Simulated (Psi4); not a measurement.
# AlSiNH8 (SMILES [AlH3-][NH2+][SiH3]), step by step, part 2 of 3

Psi4 1.11. Earlier steps stand in the parts before.

## 4. The doublet cation: a structure relaxation at UB3LYP/def2-SVPD (density fitting) (run 3)

The input, calc.in:

```
memory 1.6 GB

molecule geom {
  1 2
  Al    -0.935694     1.254530    -0.758553
  N     -0.023724     0.139413     0.776786
  Si     0.909574    -1.290706     0.156980
  H     -0.796111     0.189228    -1.949094
  H      0.051459     2.513384    -0.795632
  H     -2.392009     1.462338    -0.129694
  H      0.566067     0.796535     1.290961
  H     -0.769032    -0.137013     1.418808
  H      1.659171    -1.900746     1.290933
  H      1.846889    -0.782133    -0.868829
  H     -0.086047    -2.244343    -0.380033
  symmetry c1
}

set globals {
  basis def2-SVPD
  reference uks
  geom_maxiter 50
}

opt("b3lyp")
```

Launch:

```console
psi4 calc.in calc.out -n 1
```

calc.out:

```text
Psi4 1.11 release

gradient() will perform analytic gradient computation.

   => Loading Basis Set <=

    Name: DEF2-SVPD
    Role: ORBITAL
    Keyword: BASIS

         ---------------------------------------------------------
                                   SCF
                              UKS Reference
                        1 Threads,   1525 MiB Core
         ---------------------------------------------------------

  ==> Geometry <==

    Molecular point group: c1
    Full point group: C1

    Geometry (in Angstrom), charge = 1, multiplicity = 2:

       Center              X                  Y                   Z               Mass
    ------------   -----------------  -----------------  -----------------  -----------------
         AL          -0.935037431362     1.259881320732    -0.689467431963    26.981538530000
         N           -0.023067431362     0.144764320732     0.845871568037    14.003074004430
         SI           0.910230568638    -1.285354679268     0.226065568037    27.976926534650
[... 7 lines of this table left out ...]
         H           -0.085390431362    -2.238991679268    -0.310947431963     1.007825032230

  Running in c1 symmetry.

  Rotational constants: A =      0.54161  B =      0.09346  C =      0.08641 [cm^-1]
  Rotational constants: A =  16237.11820  B =   2801.87257  C =   2590.58309 [MHz]
  Nuclear repulsion =  151.611260663810782

  Charge       = 1
  Multiplicity = 2
  Electrons    = 41
  Nalpha       = 21
  Nbeta        = 20

  ==> Algorithm <==

  SCF Algorithm Type is DF.
  DIIS enabled.
  MOM disabled.
  Fractional occupation disabled.
  Guess Type is SAD.
  Energy threshold   = 1.00e-08
  Density threshold  = 1.00e-08
  Integral threshold = 1.00e-12

  ==> Primary Basis <==

  Basis Set: DEF2-SVPD
    Blend: DEF2-SVPD
    Number of shells: 60
    Number of basis functions: 132
    Number of Cartesian functions: 138
    Spherical Harmonics?: true
    Max angular momentum: 2

  ==> DFT Potential <==

   => LibXC <=

    Version 7.1.2

   => Composite Functional: B3LYP <=

    B3LYP Hyb-GGA Exchange-Correlation Functional

    Deriv               =              1
    GGA                 =           TRUE
    Meta                =          FALSE

    Exchange Hybrid     =           TRUE
    MP2 Hybrid          =          FALSE

   => Exchange Functionals <=

    0.0800   Slater exchange
    0.7200         Becke 88

   => Exact (HF) Exchange <=

    0.2000               HF

   => Correlation Functionals <=

    0.1900   Vosko, Wilk & Nusair (VWN5_RPA)
    0.8100   Lee, Yang & Parr

   => LibXC Density Thresholds  <==

    XC_HYB_GGA_XC_B3LYP:  1.00E-15

   => Molecular Quadrature <=

    Radial Scheme          =       TREUTLER
    Pruning Scheme         =           NONE
    Nuclear Scheme         =       TREUTLER

    Blocking Scheme        =         OCTREE
    BS radius alpha        =              1
    Pruning alpha          =              1
    Radial Points          =             75
    Spherical Points       =            302
    Total Points           =         238514
    Total Blocks           =           1827
    Max Points             =            256
    Max Functions          =            131
    Weights Tolerance      =       1.00E-15

   => Loading Basis Set <=

    Name: (DEF2-SVPD AUX)
    Role: JKFIT
    Keyword: DF_BASIS_SCF

  ==> Integral Setup <==

  DFHelper Memory: AOs need 0.067 GiB; user supplied 0.322 GiB.
  SCF_SUBTYPE=INCORE selected. In-core MEM_DF algorithm will be used.
  Using in-core AOs.

  ==> MemDFJK: Density-Fitted J/K Matrices <==

    J tasked:                   Yes
    K tasked:                   Yes
    wK tasked:                   No
    Memory [MiB]:               329
    Algorithm:                 Core
    Schwarz Cutoff:           1E-12
    Mask sparsity (%):       1.1593
    Fitting Condition:        1E-10

   => Auxiliary Basis Set <=

  Basis Set: (DEF2-SVPD AUX)
    Blend: DEF2-UNIVERSAL-JKFIT
    Number of shells: 149
    Number of basis functions: 477
    Number of Cartesian functions: 563
    Spherical Harmonics?: true
    Max angular momentum: 4

  Cached 100.0% of DFT collocation blocks in 0.796 [GiB].

  Minimum eigenvalue in the overlap matrix is 1.6497911980E-04.
  Reciprocal condition number of the overlap matrix is 1.7786321639E-05.
    Using symmetric orthogonalization.

  ==> Pre-Iterations <==

  SCF Guess: Superposition of Atomic Densities via on-the-fly atomic UHF (no occupation information).

   -------------------------
    Irrep   Nso     Nmo
   -------------------------
     A        132     132
   -------------------------
    Total     132     132
   -------------------------

  ==> Iterations <==

                           Total Energy        Delta E     RMS |[F,P]|

[... 4 lines left out ...]
   @DF-UKS iter   4:  -590.98741218850694   -1.58613e-02   1.95237e-04 ADIIS/DIIS
[... 7 lines left out ...]
   @DF-UKS iter  12:  -590.98804991430188   -1.11831e-06   2.22655e-06 DIIS
[... 15 lines left out ...]
   @S^2 Expected:                7.500000000E-01
[... 57 lines left out ...]
    Two-Electron Energy =                 406.9035457739279309
[... 103 lines left out ...]
    Weights Tolerance      =       1.00E-15
[... 197 lines left out ...]
   @DF-UKS iter   1:  -590.99842871187718   -1.90987e-02   8.05708e-05 DIIS
[... 7 lines left out ...]
   @DF-UKS iter   9:  -590.99878396965266   -9.66998e-09   1.81242e-07 DIIS
[... 15 lines left out ...]
   @S^2 Observed:                7.601791094E-01
[... 17 lines left out ...]
    DFT Exchange-Correlation Energy =     -39.6430745176135133
[... 119 lines left out ...]
	                                 ==> Convergence Check <==
[... 119 lines left out ...]
   @DF-UKS iter   2:  -591.00967406342693   -3.90426e-04   1.17848e-04 ADIIS/DIIS
[... 7 lines left out ...]
   @DF-UKS iter  10:  -591.00992013720997   -4.62364e-10   7.34028e-08 DIIS
[... 15 lines left out ...]
   @S   Observed:                5.000000000E-01
[... 17 lines left out ...]
    VV10 Nonlocal Energy =                  0.0000000000000000
[... 124 lines left out ...]
	   Step    Total Energy     Delta E     Max Force     RMS Force      Max Disp      RMS Disp
[... 114 lines left out ...]
   @DF-UKS iter   4:  -591.01304191436816   -6.39662e-06   9.29368e-06 DIIS
[... 7 lines left out ...]
  Energy and wave function converged.
[... 25 lines left out ...]
    Nuclear Repulsion Energy =            151.3833976829077130
[... 30 lines left out ...]
 Dipole Y            :          1.4379412           -1.3504441            0.0874971
[... 207 lines left out ...]
                           Total Energy        Delta E     RMS |[F,P]|
[... 8 lines left out ...]
   @DF-UKS iter   7:  -591.01357263491821   -7.63157e-09   1.42821e-07 DIIS
[... 15 lines left out ...]
   @S   Expected:                5.000000000E-01
[... 17 lines left out ...]
    Empirical Dispersion Energy =           0.0000000000000000
[... 120 lines left out ...]
	Measures of convergence in internal coordinates in au.
[... 112 lines left out ...]
   @DF-UKS iter   3:  -591.01378057728959   -3.54143e-06   4.03775e-06 DIIS
[... 7 lines left out ...]
  Energy and wave function converged.
[... 25 lines left out ...]
    Nuclear Repulsion Energy =            150.7037852380349250
[... 30 lines left out ...]
 Dipole Y            :          1.6732599           -1.5070689            0.1661910
[... 207 lines left out ...]
                           Total Energy        Delta E     RMS |[F,P]|
[... 8 lines left out ...]
   @DF-UKS iter   7:  -591.01471350350914   -3.88751e-08   3.18841e-07 DIIS
[... 15 lines left out ...]
   @S   Expected:                5.000000000E-01
[... 17 lines left out ...]
    Empirical Dispersion Energy =           0.0000000000000000
[... 65 lines left out ...]
    Empirical Dispersion Energy =           0.0000000000000000
[... 120 lines left out ...]
	Measures of convergence in internal coordinates in au.
[... 112 lines left out ...]
   @DF-UKS iter   3:  -591.02340011226454   -4.92372e-07   2.20179e-06 DIIS
[... 15 lines left out ...]
   @S^2 Expected:                7.500000000E-01
[... 17 lines left out ...]
    Two-Electron Energy =                 406.6307176910230510
[... 72 lines left out ...]
    Weights Tolerance      =       1.00E-15
[... 160 lines left out ...]
   @DF-UKS iter   1:  -591.02339791346787   -1.08957e-03   1.89072e-05 DIIS
[... 7 lines left out ...]
  Energy and wave function converged.
[... 25 lines left out ...]
    Nuclear Repulsion Energy =            151.4050783020673805
[... 30 lines left out ...]
 Dipole Y            :          1.7669194           -1.6209636            0.1459558
[... 196 lines left out ...]
                           Total Energy        Delta E     RMS |[F,P]|
[... 8 lines left out ...]
   @DF-UKS iter   7:  -591.02340366990427   -1.92131e-10   1.75151e-08 DIIS
[... 16 lines left out ...]
    Final Occupation by Irrep:
[... 16 lines left out ...]
    Total Energy =                       -591.0234036699088165
[... 125 lines left out ...]
	  Convergence Criteria     1.00e-06 *    3.00e-04 *             o    1.20e-03 *             o
[... 96 lines left out ...]
   @DF-UKS iter   5:  -591.02340409012049   -1.30990e-09   9.44696e-08 DIIS
[... 15 lines left out ...]
   @S   Observed:                5.000000000E-01
[... 41 lines left out ...]
    Final Occupation by Irrep:
              A
    DOCC [    20 ]
    SOCC [     1 ]
    NA   [    21 ]
    NB   [    20 ]

  @DF-UKS Final Energy:  -591.02340409038402

   => Energetics <=

    Nuclear Repulsion Energy =            151.4044373992645092
    One-Electron Energy =               -1109.3900400470811292
    Two-Electron Energy =                 406.6218145800693264
    DFT Exchange-Correlation Energy =     -39.6596160226366266
    Empirical Dispersion Energy =           0.0000000000000000
    VV10 Nonlocal Energy =                  0.0000000000000000
    Total Energy =                       -591.0234040903840196

  UHF NO Occupations:
  HONO-2 :   19  A 1.9998591
  HONO-1 :   20  A 1.9980106
  HONO-0 :   21  A 1.0000000
  LUNO+0 :   22  A 0.0019894
  LUNO+1 :   23  A 0.0001409
  LUNO+2 :   24  A 0.0000096
  LUNO+3 :   25  A 0.0000062

Computation Completed

Properties will be evaluated at   0.000000,   0.000000,   0.000000 [a0]

Properties computed using the SCF density matrix

 Multipole Moments:

 ------------------------------------------------------------------------------------
     Multipole            Electronic (a.u.)      Nuclear  (a.u.)        Total (a.u.)
 ------------------------------------------------------------------------------------

 L = 1.  Multiply by 2.5417464519 to convert [e a0] to [Debye]
 Dipole X            :          0.0313832           -0.3927571           -0.3613740
 Dipole Y            :          1.7524110           -1.6075858            0.1448253
 Dipole Z            :          0.1937750            0.3698250            0.5636001
 Magnitude           :                                                    0.6849895

 ------------------------------------------------------------------------------------

	total time  =         10 seconds =       0.17 minutes

         ------------------------------------------------------------
                                   SCF GRAD
         ------------------------------------------------------------

  ==> Geometry <==

    Molecular point group: c1
    Full point group: C1

    Geometry (in Angstrom), charge = 1, multiplicity = 2:

       Center              X                  Y                   Z               Mass
    ------------   -----------------  -----------------  -----------------  -----------------
         AL          -0.787467158156     1.360012385367    -0.610295468099    26.981538530000
         N           -0.086105279011     0.157632183184     0.786170331343    14.003074004430
         SI           0.846421600335    -1.378389007742     0.202706431451    27.976926534650
[... 7 lines of this table left out ...]
         H           -0.219604888799    -2.229401733432    -0.365344198270     1.007825032230

  Nuclear repulsion =  151.404437399264509

   => Molecular Quadrature <=

    Radial Scheme          =       TREUTLER
    Pruning Scheme         =           NONE
    Nuclear Scheme         =       TREUTLER

    Blocking Scheme        =         OCTREE
    BS radius alpha        =              1
    Pruning alpha          =              1
    Radial Points          =             75
    Spherical Points       =            302
    Total Points           =         238659
    Total Blocks           =           1806
    Max Points             =            256
    Max Functions          =            131
    Weights Tolerance      =       1.00E-15

  -Total Gradient:
     Atom            X                  Y                   Z
    ------   -----------------  -----------------  -----------------
       1        0.000006220053    -0.000004531436     0.000030970534
       2       -0.000009030674     0.000041967510    -0.000026838547
       3       -0.000000777942    -0.000002295269     0.000003030137
[... 7 lines of this table left out ...]
      11        0.000002756239    -0.000006070044     0.000006124680

	total time  =          3 seconds =       0.05 minutes

    			-----------------------------------------

    			 OPTKING 3.0: for geometry optimizations

    			        with contributions from

    			-----------------------------------------

	                            ===> Fragment 1 <==

	 Z (Atomic Numbers)          Masses                          Geom
	      13.000000            26.981539         -1.48809726  2.57005094 -1.15329129
	       7.000000            14.003074         -0.16271540  0.29788165  1.48564661
	      14.000000            27.976927          1.59950501 -2.60477772  0.38305964
[... 7 lines of this table left out ...]
	       1.000000             1.007825         -0.41499310 -4.21295870 -0.69040048

	 - Coordinate -           - BOHR/RAD -       - ANG/DEG -
	 R(1,2)           =         3.726041           1.971736
	 R(1,4)           =         3.168504           1.676700
	 R(1,5)           =         2.934393           1.552814
[... 42 lines of this table left out ...]
	 D(8,2,3,11)      =         0.931022          53.343641

	        --- Internal Coordinate Step in ANG or DEG, aJ/ANG or AJ/DEG ---
	-------------------------------------------------------------------------------
	           Coordinate      Previous         Force          Change          New
	           ----------      --------        ------          ------        ------
	               R(1,2)       1.97174        0.00013        0.00012       1.97186
	               R(1,4)       1.67670        0.00003        0.00000       1.67670
	               R(1,5)       1.55281       -0.00001       -0.00000       1.55281
[... 42 lines of this table left out ...]
	          D(8,2,3,11)      53.34364        0.00000        0.05125      53.39489
	-------------------------------------------------------------------------------

	                                 ==> Convergence Check <==

	Measures of convergence in internal coordinates in au.

	Criteria marked as inactive (o), active & met (*), and active & unmet ( ).

	----------------------------------------------------------------------------------------------
	   Step    Total Energy     Delta E     Max Force     RMS Force      Max Disp      RMS Disp
	----------------------------------------------------------------------------------------------
	  Convergence Criteria     1.00e-06 *    3.00e-04 *             o    1.20e-03 *             o
	----------------------------------------------------------------------------------------------
	    23    -591.02340409   -4.20e-07 *    2.75e-05 *    1.00e-05 o    4.50e-03      1.82e-03 o  ~
	----------------------------------------------------------------------------------------------

Next Geometry in Ang
	Fragment 1 (Ang)

	   Al  -0.7874104028   1.3591832747  -0.6110188698
	    N  -0.0868607973   0.1569969309   0.7861937825
	   Si   0.8474073146  -1.3779564728   0.2028620223
[... 7 lines of this table left out ...]
	    H  -0.2173512615  -2.2291128675  -0.3673643803

    Final optimized geometry and variables:
    Molecular point group: c1
    Full point group: C1

    Geometry (in Angstrom), charge = 1, multiplicity = 2:

    AL          -0.787467158156     1.360012385367    -0.610295468099
    N           -0.086105279011     0.157632183184     0.786170331343
    SI           0.846421600335    -1.378389007742     0.202706431451
[... 7 lines of this table left out ...]
    H           -0.219604888799    -2.229401733432    -0.365344198270

    Psi4 run time: 0:06:19.56

[set-up sections that repeat, and orbital energies of the middle runs, are left out above]
```

Standard output:

```text
Optimizer: Optimization complete!
```

Wall time 6.3 min (1 thread of AMD EPYC 9R45 (Zen 5), shared host); peak memory 1.2 GiB.

The path in brief:

```
step  energy from the first frame kept (eV)  largest force (eV/Å)
   0                                 0.0000                2.2104
   1                                -0.2921                1.7121
   2                                -0.5951                0.7907
   3                                -0.6801                0.3424
   4                                -0.6945                0.1645
   5                                -0.7002                0.1750
   6                                -0.7255                0.3964
   7                                -0.0132                2.5469
   8                                -0.4277                1.7730
   9                                -0.7738                0.9913
  10                                -0.7881                1.2338
  11                                -0.9059                0.6991
  12                                -0.9414                0.5379
  13                                -0.9503                0.3589
  14                                -0.9603                0.0571
  15                                -0.9616                0.0280
  16                                -0.9618                0.0099
  17                                -0.9618                0.0056
  18                                -0.9619                0.0049
  19                                -0.9619                0.0053
  20                                -0.9620                0.0042
  21                                -0.9620                0.0047
  22                                -0.9620                0.0026
```

After the run. Bond lengths: Al1–N2 1.972 Å, N2–Si3 1.889 Å, Al1–H4 1.677 Å, Al1–H5 1.553 Å, Al1–H6 1.675 Å, N2–H7 1.028 Å, N2–H8 1.027 Å, Si3–H9 1.477 Å, Si3–H10 1.480 Å, Si3–H11 1.478 Å. Some angles: Al1–N2–Si3 116.9°, Al1–N2–H7 108.4°, Al1–N2–H8 109.8°, Si3–N2–H7 108.4°, Si3–N2–H8 108.0°, N2–Al1–H4 105.9°, N2–Al1–H5 115.1°, N2–Al1–H6 106.5°, N2–Si3–H9 105.7°, N2–Si3–H10 103.3°.

## 5. The doublet anion: the energy at UB3LYP/def2-SVPD (density fitting) (run 4)

The input, alh8nsi.xyz:

```xyz
11
AlH8NSi
Al    -0.935694     1.254530    -0.758553
N     -0.023724     0.139413     0.776786
Si     0.909574    -1.290706     0.156980
H     -0.796111     0.189228    -1.949094
H      0.051459     2.513384    -0.795632
H     -2.392009     1.462338    -0.129694
H      0.566067     0.796535     1.290961
H     -0.769032    -0.137013     1.418808
H      1.659171    -1.900746     1.290933
H      1.846889    -0.782133    -0.868829
H     -0.086047    -2.244343    -0.380033
```

The input, run.py:

```python
import psi4

psi4.set_memory('1600 MB')
psi4.set_num_threads(1)
psi4.core.set_output_file('alh8nsi.out', False)

with open('alh8nsi.xyz') as f:
    atoms = ''.join(f.readlines()[2:])
molecule = psi4.geometry('-1 2\n' + atoms + 'symmetry c1')

psi4.set_options(dict(basis='def2-SVPD', reference='uks'))

energy_value = psi4.energy('b3lyp')
print('E =', round(energy_value, 9))
```

Launch:

```console
python run.py
```

alh8nsi.out, shortened:

```text
[...]
  Running in c1 symmetry.
[...]
  Nuclear repulsion =  151.611260663810782
[...]
  Multiplicity = 2
[...]
  Nalpha       = 22
  Nbeta        = 21
[...]
    Number of basis functions: 132
[...]
   @DF-UKS iter   1:  -590.99037828695498   -3.17058e-01   5.81813e-03 DIIS/ADIIS
[...]
   @DF-UKS iter  10:  -591.32629982492813   -6.81064e-07   6.80204e-07 DIIS
[...]
   @S^2 Observed:                7.509755206E-01
[...]
  @DF-UKS Final Energy:  -591.32629982492813
   => Energetics <=
    Nuclear Repulsion Energy =            151.6112606638107820
    One-Electron Energy =               -1125.3873217514149019
    Two-Electron Energy =                 422.4726977539058907
    DFT Exchange-Correlation Energy =     -40.0229364912298280
    Empirical Dispersion Energy =           0.0000000000000000
    VV10 Nonlocal Energy =                  0.0000000000000000
    Total Energy =                       -591.3262998249281281
[...]
```

Standard output:

```text
E = -591.326299825
```

Run time: 16 s. Hardware: 1 thread of AMD EPYC 9R45 (Zen 5), shared host; peak memory 1.1 GiB.

(Part 2 of 3 ends here.)
